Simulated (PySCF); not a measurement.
Species: oxalyl fluoride, C2F2O2.
Geometry (PBE0-D3(BJ)/def2-SVP, Å), atoms numbered from 1 in this order:
```xyz
6
C2F2O2 angstrom
O      0.753    1.288    0.894
C      0.655    0.307    0.249
F      1.677   -0.425   -0.143
C     -0.654   -0.306   -0.256
O     -0.751   -1.287   -0.900
F     -1.677    0.425    0.135
```

All values: CAM-B3LYP/def2-SVPD (PySCF, non-relativistic), on one gas-phase PBE0-D3(BJ)/def2-SVP geometry that isn't relaxed in the solvent. The solvent is an IEF-PCM continuum (Bondi radii, 1.10 Å for H, scaled by 1.2), and excitations are vertical TDDFT with non-equilibrium linear response and a frozen core. The model holds no explicit solvent molecules, cavitation or dispersion.

Gas-phase singlets (H = HOMO, L = LUMO):

```csv
state,E (eV),λ (nm),f,leading configuration
S1,4.458,278,0.000,H→L 97%
S2,5.893,210,0.000,H-1→L 89%
S3,7.500,165,0.000,H-4→L 97%
S4,8.133,152,0.228,H-2→L 92%
S5,8.267,150,0.000,H-3→L 94%
```

Task: How does the list change in benzene (ε = 2.271)?

Result: 
```csv
state,E (eV),λ (nm),f,leading configuration,change by rank (eV)
S1,4.509,275,0.000,H→L 97%,+0.051
S2,5.946,209,0.000,H-1→L 89%,+0.053
S3,7.532,165,0.000,H-4→L 97%,+0.032
S4,8.060,154,0.289,H-2→L 93%,-0.073
S5,8.242,150,0.000,H-3→L 95%,-0.025
```

Task: What are the lowest 5 singlets in chloroform (ε = 4.711)?

Result: 
| state | E (eV) | λ (nm) | f | leading configuration | change by rank (eV) |
| --- | --- | --- | --- | --- | --- |
| S1 | 4.545 | 273 | 0.000 | H→L 97% | +0.087 |
| S2 | 5.982 | 207 | 0.000 | H-1→L 89% | +0.089 |
| S3 | 7.556 | 164 | 0.000 | H-4→L 97% | +0.056 |
| S4 | 8.082 | 153 | 0.287 | H-2→L 93% | -0.051 |
| S5 | 8.259 | 150 | 0.000 | H-3→L 95% | -0.008 |

Task: The ground-state energy changes by -0.131 eV from gas to chloroform. By how much does the total energy of gas-phase S1 change?

Result: E(S1) = E(S0) + excitation energy, so it changes by -0.131 + 0.087 = -0.044 eV: it is lowered less than the ground state, which is what a blue shift means. This is the vertical state, with the slow part of the continuum still set for S0.

Task: How do the frontier levels move from gas to chloroform?

Result: 
```tsv
orbital	gas (eV)	solvent (eV)	change (eV)
LUMO+2	1.80	1.91	+0.11
LUMO+1	0.93	1.15	+0.22
LUMO	-2.26	-2.06	+0.20
HOMO	-11.36	-11.25	+0.11
HOMO-1	-13.06	-12.94	+0.12
HOMO-2	-13.59	-13.44	+0.15
HOMO-3	-13.89	-13.72	+0.17
```

The HOMO–LUMO gap goes from 9.10 to 9.19 eV.

Run times: 3 timed runs behind this (TDDFT CAM-B3LYP/def2-SVPD; inputs of 6 atoms) needed 8.7 to 13 s of wall time each, on one thread (processor not recorded).
